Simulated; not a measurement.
System: solid chlorine. Method: r²SCAN+rVV10 (plane waves, PAW).

Run with plane-wave cutoff 560 eV, 10×10×4 k mesh (along the axes of the cell as run), Fermi–Dirac smearing 0.01 eV, scalar-relativistic PAW data made under PBE.

The cell is scaled about its equilibrium volume:

Shape and atoms are relaxed at each volume.

```tsv
V (Å³/atom)	P (GPa)	direct gap at Γ (eV)	c (Å)	a (Å)
24.536	0.56	2.548	8.073	6.127
25.047	0.25	2.556	8.107	6.184
25.558	0.00	2.565	8.140	6.247
26.069	-0.21	2.575	8.173	6.308
26.580	-0.40	2.584	8.203	6.368
```

A straight line through the gaps at Γ against ln V gives a volume deformation potential dE_g(Γ)/d ln V of 0.4 eV: the gap at Γ narrows under compression.

Note: the bulk modulus comes from volumes at which shape and atoms were relaxed.
